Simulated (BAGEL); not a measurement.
# triplet HBS: levels of theory compared

Wanted: a comparison of 6 runs (UHF/3-21G, ROHF/6-31G*, ROHF/def2-TZVPPD, CASPT2(10,9)/6-31G*, NEVPT2(10,9)/def2-TZVPPD, FCI/STO-3G) of triplet HBS. 

The calculation is run with BAGEL 1.2.2.

3 further runs of the same task are left out: 3 set aside as unsound or not needed.

### Step 1. The molecule

The species is HBS (3 atoms), meant as a triplet with charge 0. As SMILES of the parent species, `B=S`. The coordinates come from a PBE0-D4/def2-TZVP relaxation. That shape belongs to the parent species and isn't relaxed for this state.

Bond lengths: B1–S2 1.598 Å, B1–H3 1.175 Å. Angles: S2–B1–H3 180.0°.

### Step 2. A single-point energy at UHF/3-21G (density fitting with cc-pvqz-jkfit) (run 1)

The input, job.json:

```json
{ "bagel": [

{
  "title": "molecule",
  "basis": "3-21g",
  "df_basis": "cc-pvqz-jkfit",
  "angstrom": "true",
  "geometry": [
    { "atom": "B", "xyz": [      -0.038660,      -0.014560,       0.134750 ] },
    { "atom": "S", "xyz": [       0.399170,       0.147640,      -1.393290 ] },
    { "atom": "H", "xyz": [      -0.360510,      -0.133080,       1.258530 ] }
  ]
},

{ "title": "uhf", "nopen": 2 },

{ "title": "print", "file": "orbitals.molden", "orbitals": "true" }

]}
```

The run is started by

```sh
$ BAGEL_NUM_THREADS=1 BAGEL job.json > job.out
```

Log:

```text
* using 1 threads per process

  ===============================================================
  ===============================================================

  *** Geometry ***

  { "atom" : "B", "xyz" : [     -0.073057,     -0.027514,      0.254641 ] },
  { "atom" : "S", "xyz" : [      0.754322,      0.278999,     -2.632937 ] },
  { "atom" : "H", "xyz" : [     -0.681265,     -0.251485,      2.378277 ] },

  Number of auxiliary basis functions:      305

  Since a DF basis is specified, we compute 2- and 3-index integrals:
    o Being stored without compression. Storage requirement is 0.001 GB

  Number of basis functions:       24
  Number of electrons      :       22

    * METHOD: MOLECULE                             0.04

  *** Open-shell HF ***

  === Nuclear Repulsion ===
    31.8010848270

      * DIIS with orbital gradients will be used.

  === UHF iteration (3-21g) ===
      0       -420.52578396          0.02655890           0.01
      1       -420.54752906          0.00675975           0.01
      2       -420.54966580          0.00192599           0.01
      3       -420.55014386          0.00030286           0.01
      4       -420.55021084          0.00013856           0.01
      5       -420.55024662          0.00002632           0.01
      6       -420.55025005          0.00001217           0.01
      7       -420.55025140          0.00000456           0.01
      8       -420.55025169          0.00000169           0.01
      9       -420.55025175          0.00000037           0.01
     10       -420.55025175          0.00000020           0.01
     11       -420.55025175          0.00000014           0.01
     12       -420.55025175          0.00000004           0.01
     13       -420.55025175          0.00000002           0.01
     14       -420.55025175          0.00000002           0.01
     15       -420.55025175          0.00000001           0.01
    * SCF iteration converged.

    * S^2 (UHF) is 2.0149

    * Permanent dipole moment:
           (    0.013554,     0.004581,    -0.047622) a.u.

    * METHOD: UHF                                  0.15

    * METHOD: PRINT                                0.00

  ===============================================================
```

Run time: 0.36 s. Hardware: 1 thread of Arm Neoverse V2, shared host.

### Step 3. The energy at ROHF/6-31G(d) (density fitting with cc-pvqz-jkfit, spherical functions) (run 2)

The input, job.json:

```json
{ "bagel" : [

{
  "title" : "molecule",
  "basis" : "6-31gs.json",
  "df_basis" : "cc-pvqz-jkfit",
  "angstrom" : "true",
  "geometry" : [
    { "atom" : "B", "xyz" : [   -0.038660,   -0.014560,    0.134750 ] },
    { "atom" : "S", "xyz" : [    0.399170,    0.147640,   -1.393290 ] },
    { "atom" : "H", "xyz" : [   -0.360510,   -0.133080,    1.258530 ] }
  ]
},
{
  "title" : "rohf",
  "nopen" : 2
},
{
  "title" : "print",
  "file" : "orbitals.molden",
  "orbitals" : "true"
}

]}
```

The basis set 6-31G* is read from a file made from the Basis Set Exchange's data (not shown).

The run is started by

```sh
$ BAGEL_NUM_THREADS=1 BAGEL job.json > job.out
```

Log:

```text
* using 1 threads per process

  ===============================================================
  ===============================================================

  *** Geometry ***

  { "atom" : "B", "xyz" : [     -0.073057,     -0.027514,      0.254641 ] },
  { "atom" : "S", "xyz" : [      0.754322,      0.278999,     -2.632937 ] },
  { "atom" : "H", "xyz" : [     -0.681265,     -0.251485,      2.378277 ] },

  Number of auxiliary basis functions:      305

  Since a DF basis is specified, we compute 2- and 3-index integrals:
    o Being stored without compression. Storage requirement is 0.003 GB

  Number of basis functions:       34
  Number of electrons      :       22

    * METHOD: MOLECULE                             0.05

  *** Open-shell HF ***

  === Nuclear Repulsion ===
    31.8010848270

      * DIIS with orbital gradients will be used.

  === ROHF iteration (6-31gs.json) ===
      0       -422.61405511          0.02608184           0.01
      1       -422.63837783          0.00688068           0.01
      2       -422.64057255          0.00219704           0.01
      3       -422.64081198          0.00064630           0.01
      4       -422.64084747          0.00012732           0.01
      5       -422.64085030          0.00003899           0.01
      6       -422.64085049          0.00000619           0.01
      7       -422.64085049          0.00000194           0.01
      8       -422.64085048          0.00000070           0.01
      9       -422.64085048          0.00000045           0.01
     10       -422.64085048          0.00000031           0.01
     11       -422.64085048          0.00000013           0.01
     12       -422.64085048          0.00000005           0.01
     13       -422.64085048          0.00000002           0.01
     14       -422.64085048          0.00000001           0.01
    * SCF iteration converged.

    * S^2 (ROHF) is 2.0000

    * Permanent dipole moment:
           (   -0.001969,    -0.001117,     0.006592) a.u.

    * METHOD: ROHF                                 0.22

    * METHOD: PRINT                                0.00

  ===============================================================
```

Run time: 0.42 s. Hardware: 1 thread of Arm Neoverse V2, shared host.

Run 3 isn't shown in full; the table further down has it.

### Step 4. A single-point energy at CASPT2(10,9)/6-31G(d) (density fitting with cc-pvqz-jkfit, spherical functions) (run 4)

The input, caspt2.json:

```json
{ "bagel": [

{
  "title": "molecule",
  "basis": "6-31gs.json",
  "df_basis": "cc-pvqz-jkfit",
  "angstrom": "true",
  "geometry": [
    { "atom": "B", "xyz": [   -0.038660,   -0.014560,    0.134750 ] },
    { "atom": "S", "xyz": [    0.399170,    0.147640,   -1.393290 ] },
    { "atom": "H", "xyz": [   -0.360510,   -0.133080,    1.258530 ] }
  ]
},
{
  "title": "hf"
},
{
  "title": "casscf",
  "nstate": 1,
  "nact": 9,
  "nclosed": 6,
  "nspin": 2,
  "maxiter": 200,
  "natocc": "true"
},
{
  "title": "print",
  "file": "orbitals.molden",
  "orbitals": "true"
},
{
  "title": "smith",
  "method": "caspt2",
  "ms": "true",
  "xms": "true",
  "sssr": "true",
  "shift": 0.0,
  "ncore": 6
}

]}
```

The basis set 6-31G* is read from a file made from the Basis Set Exchange's data (not shown).

The run is started by

```sh
$ BAGEL_NUM_THREADS=1 BAGEL caspt2.json > caspt2.out
```

Log:

```text
* using 1 threads per process

  ===============================================================
  ===============================================================

  *** Geometry ***

  { "atom" : "B", "xyz" : [     -0.073057,     -0.027514,      0.254641 ] },
  { "atom" : "S", "xyz" : [      0.754322,      0.278999,     -2.632937 ] },
  { "atom" : "H", "xyz" : [     -0.681265,     -0.251485,      2.378277 ] },

  Number of auxiliary basis functions:      305

  Since a DF basis is specified, we compute 2- and 3-index integrals:
    o Being stored without compression. Storage requirement is 0.003 GB

  Number of basis functions:       34
  Number of electrons      :       22

    * METHOD: MOLECULE                             0.05

  *** RHF ***

  === Nuclear Repulsion ===
    31.8010848270

      * DIIS with orbital gradients will be used.

[... 6 lines left out ...]
    * SCF iteration converged.
[... 1 line left out ...]
    * Permanent dipole moment:
[... 22 lines left out ...]
    * Second-order optimization converged. *
[... 13 lines left out ...]
     * ci vector, state   0, <S^2> = 2.0000
       2222aa...     0.6893049224
       222a2.a..     0.6893028402
       222.aa2..    -0.0650513491
       222a.2a..    -0.0650512355
       22a22..a.    -0.0585619854

    * METHOD: CASSCF                               2.96

    * METHOD: PRINT                                0.00

  === SMITH program ===

    * freezing 6 orbitals

    * Approximate memory requirement for SMITH calulation per MPI process:
      o Storage requirement for T-amplitude, lambda, and residual is 0.00 GB
      o Storage requirement for MO integrals is 0.00 GB
    * Calculating and saving rdm4f

    * Zeroth order energy : state  0       -5.1818934707

    * CASPT2 iteration is performed using redundant basis

      ---- iteration ----

        0    -0.13014395     0.00587999      0.10
        1    -0.13076375     0.00069688      0.09
        2    -0.13077739     0.00009713      0.10
        3    -0.13077761     0.00001128      0.10
        4    -0.13077762     0.00000154      0.10
        5    -0.13077762     0.00000019      0.09

      -------------------

    * CASPT2 energy : state  0     -422.8329851063
        reference weight              0.9460737404

    * METHOD: SMITH                                3.41

  ===============================================================
```

Run time: 6.9 s. Hardware: 1 thread of Arm Neoverse V2, shared host; peak memory 0.86 GiB.

Run 5 isn't shown in full; the table further down has it.

### Step 5. A single-point energy at FCI/STO-3G (density fitting with cc-pvqz-jkfit) (run 6)

The input, input.json:

```json
{ "bagel" : [

{
  "title" : "molecule",
  "basis" : "sto-3g",
  "df_basis" : "cc-pvqz-jkfit",
  "angstrom" : true,
  "geometry" : [
    { "atom" : "B", "xyz" : [      -0.038660,      -0.014560,       0.134750 ] },
    { "atom" : "S", "xyz" : [       0.399170,       0.147640,      -1.393290 ] },
    { "atom" : "H", "xyz" : [      -0.360510,      -0.133080,       1.258530 ] }
  ]
},

{ "title" : "hf" },

{ "title" : "fci", "nstate" : 1, "ncore" : 6, "nspin" : 2 }

]}
```

The run is started by

```sh
$ BAGEL_NUM_THREADS=1 BAGEL input.json > input.out
```

Log:

```text
* using 1 threads per process

  ===============================================================
  ===============================================================

  *** Geometry ***

  { "atom" : "B", "xyz" : [     -0.073057,     -0.027514,      0.254641 ] },
  { "atom" : "S", "xyz" : [      0.754322,      0.278999,     -2.632937 ] },
  { "atom" : "H", "xyz" : [     -0.681265,     -0.251485,      2.378277 ] },

  Number of auxiliary basis functions:      305

  Since a DF basis is specified, we compute 2- and 3-index integrals:
    o Being stored without compression. Storage requirement is 0.001 GB

  Number of basis functions:       15
  Number of electrons      :       22

    * METHOD: MOLECULE                             0.04

  *** RHF ***

  === Nuclear Repulsion ===
    31.8010848270

      * DIIS with orbital gradients will be used.

  === RHF iteration (sto-3g) ===
      0       -418.03237301          0.03186354           0.00
      1       -418.06065404          0.03089856           0.00
      2       -418.11945872          0.00167679           0.00
      3       -418.11991169          0.00040650           0.00
      4       -418.11993146          0.00009120           0.00
      5       -418.11993286          0.00001851           0.00
      6       -418.11993291          0.00000082           0.00
      7       -418.11993291          0.00000005           0.00
      8       -418.11993291          0.00000000           0.00
    * SCF iteration converged.

    * Permanent dipole moment:
           (    0.108961,     0.040494,    -0.380185) a.u.

    * METHOD: HF                                   0.05

  ---------------------------
        FCI calculation
  ---------------------------

  Performs exactly the same way as Knowles & Handy 1984 CPL

  o alpha-beta strings
      length:           210
  o size of the space
      determinant space:  10584
      spin-adapted space: 7560

  o single displacement lists (alpha)
      length:          2016
  o single displacement lists (beta)
      length:          3024

     guess   0:   closed 1111.....            open ....11...

  === FCI iteration ===

      0  0      -417.94002400     3.53e-03      0.01
      1  0      -418.01591858     1.69e-03      0.01
      2  0      -418.03422713     7.15e-04      0.01
      3  0      -418.03903407     7.39e-04      0.01
      4  0      -418.04387665     7.49e-04      0.01
      5  0      -418.04676430     4.95e-04      0.01
      6  0      -418.04779364     2.10e-04      0.01
      7  0      -418.04797786     9.62e-05      0.01
      8  0      -418.04801943     4.30e-05      0.01
      9  0      -418.04802845     2.01e-05      0.01
     10  0      -418.04803004     9.07e-06      0.01
     11  0      -418.04803033     3.50e-06      0.01
     12  0      -418.04803038     1.17e-06      0.01
     13  0      -418.04803038     4.41e-07      0.01
     14  0      -418.04803039     1.95e-07      0.01
     15  0      -418.04803039     8.46e-08      0.01
     16  0      -418.04803039     3.73e-08      0.01
     17  0      -418.04803039     1.47e-08      0.01
     18  0      -418.04803039     5.72e-09      0.01
     19  0      -418.04803039     2.14e-09      0.01
    ** throwing out 1 trial vectors **
     20  0      -418.04803039     7.94e-10      0.01
    ** throwing out 1 trial vectors **
     21  0      -418.04803039     3.17e-10      0.01
    ** throwing out 1 trial vectors **
     22  0      -418.04803039     1.37e-10      0.01
    ** throwing out 1 trial vectors **
     23  0 *    -418.04803039     5.86e-11      0.01

     * ci vector, state   0, <S^2> = 2.0000
       2222aa...    -0.6799603002
       222a2.a..    -0.6799590556
       222.aa2..     0.0667541796
       222a.2a..     0.0667541159
       a2222..a.    -0.0631565744
       2a222..a.     0.0571785909
       222aaab..    -0.0511711556
       222baaa..    -0.0511711526
       222abaa..     0.0511710082
       222aaba..     0.0511710052

    * METHOD: FCI                                  0.20

  ===============================================================
```

Wall time 0.44 s (1 thread of Arm Neoverse V2, shared host).

### Step 6. All runs side by side

```csv
run,level,iteration cap,active rule,energy (Eh),wall time
1,UHF/3-21G (density fitting with cc-pvqz-jkfit),–,–,-420.550252,0.36 s
2,"ROHF/6-31G* (density fitting with cc-pvqz-jkfit, spherical functions)",–,–,-422.640850,0.42 s
3,ROHF/def2-TZVPPD (density fitting with cc-pvqz-jkfit),–,–,-422.684832,1.3 s
4,"CASPT2(10,9)/6-31G* (density fitting with cc-pvqz-jkfit, spherical functions)",200,valence,-422.832985,6.9 s
5,"NEVPT2(10,9)/def2-TZVPPD (density fitting with cc-pvqz-jkfit)",200,valence,-422.918986,32 s
6,FCI/STO-3G (density fitting with cc-pvqz-jkfit),–,–,-418.048030,0.44 s
```

### Step 7. Results

| quantity | value |
| --- | --- |
| run 6: total energy | -418.04803 Eh |

**Reading.** Over runs 1, 2, 3 the dipole moment (its size) runs from 0.02 D (ROHF/6-31G*) to 0.13 D (ROHF/def2-TZVPPD). In run 6 the basis is minimal, so the values are rough. All runs together took 41 s, the longest 32 s.
